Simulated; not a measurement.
The gradient vanishes at this geometry of SiF4.

```xyz
5

Si     0.0000     0.0000     0.0000
F      1.6029     0.0000     0.0000
F      0.0000     1.6029     0.0000
F     -1.6029     0.0000     0.0000
F      0.0000    -1.6029     0.0000
```
Charge 0, spin multiplicity 1.

### Question
Is this stationary point a minimum or a saddle point for frozen-core MP2/def2-TZVP, restricted? Give the evidence from the Hessian.

### Answer
First-order saddle, 231i cm⁻¹. Modes (cm⁻¹): 231i, 468, 468, 474, 496, 642, 767, 1019, 1019. The lowest imaginary mode moves mainly F2, F3, F4, F5. Stepping along it and relaxing lowers the energy by 66.0 kcal/mol: the bonds are kept, in a shape that is tetrahedral (that point against this one: sorted bond angles differing by up to 71°), and the point group is then Td (minimum).
